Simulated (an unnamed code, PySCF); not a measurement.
Pair of molecules: H2S (SMILES S) (first 3 atoms) with H2S (SMILES S); geometry from B3LYP-D3(BJ)/def2-TZVP, rigid monomers moved along the line of their centres of mass till S1···H5 is 2.44 Å.
(charge 0, multiplicity 1):
```tsv
atom	x (Å)	y (Å)	z (Å)
S	-0.5316	-0.1702	-0.0467
H	0.1357	0.9816	-0.2242
H	0.5117	-0.9104	-0.4554
S	0.9854	-0.4252	3.4054
H	0.3316	-0.3335	2.2308
H	-0.0951	-0.9030	4.0425
```

Quantity: the interaction energy.

Monomers are frozen at their geometry in the pair; levels with a basis set take the counterpoise correction.

Frozen-core correlation. CBS: X⁻³ extrapolation of the correlation energy, Hartree–Fock from the larger set.

Codes used: unnamed code (Gaussian basis) for Hartree–Fock, density functionals and correlated methods; PySCF for the dispersion terms. Each number belongs to the level named beside it.

Costs are ratios of core time to PBE/def2-TZVPPD (roughly 4 s), for whole runs (searches for the state included, and forces where a run took them) on one shared machine, so rough; each difference counts from -4.0 kJ/mol (MP2/CBS(aug-cc-pV(T+d)Z, aug-cc-pV(Q+d)Z) + ΔCCSD(T)/aug-cc-pV(T+d)Z, a level with limits of its own).

```json
[
 {"level": "PBE/def2-TZVPPD", "basis functions": "170", "cost": "×1", "difference (kJ/mol)": "-1.3"},
 {"level": "PBE-D3(BJ)/def2-TZVPPD", "basis functions": "170", "cost": "×1", "difference (kJ/mol)": "-5.1"},
 {"level": "r2SCAN/def2-TZVPPD", "basis functions": "170", "cost": "×1", "difference (kJ/mol)": "-0.3"},
 {"level": "r2SCAN-D3(BJ)/def2-TZVPPD", "basis functions": "170", "cost": "×1", "difference (kJ/mol)": "-1.8"},
 {"level": "PBE0/def2-TZVPPD", "basis functions": "170", "cost": "×1", "difference (kJ/mol)": "0.2"},
 {"level": "PBE0-D3(BJ)/def2-TZVPPD", "basis functions": "170", "cost": "×1", "difference (kJ/mol)": "-3.6"},
 {"level": "B3LYP/def2-TZVPPD", "basis functions": "170", "cost": "×2", "difference (kJ/mol)": "4.4"},
 {"level": "wB97X-V/def2-TZVPPD", "basis functions": "170", "cost": "×3", "difference (kJ/mol)": "0.7"},
 {"level": "wB97M-V/def2-TZVPPD", "basis functions": "170", "cost": "×3", "difference (kJ/mol)": "1.0"},
 {"level": "CCSD(T)/aug-cc-pV(D+d)Z", "basis functions": "100", "cost": "×4", "difference (kJ/mol)": "4.0"},
 {"level": "MP2/aug-cc-pV(Q+d)Z", "basis functions": "362", "cost": "×4", "difference (kJ/mol)": "-1.3"},
 {"level": "CCSD(T)/aug-cc-pV(T+d)Z", "basis functions": "202", "cost": "×100", "difference (kJ/mol)": "1.3"}
]
```

What the step from CCSD(T)/aug-cc-pV(D+d)Z to CCSD(T)/aug-cc-pV(T+d)Z costs and buys: 100 to 202 functions, cost ×30 (rough); the difference goes from 4.0 to 1.3 kJ/mol.

The unnamed code is a quantum-chemistry and plane-wave program.
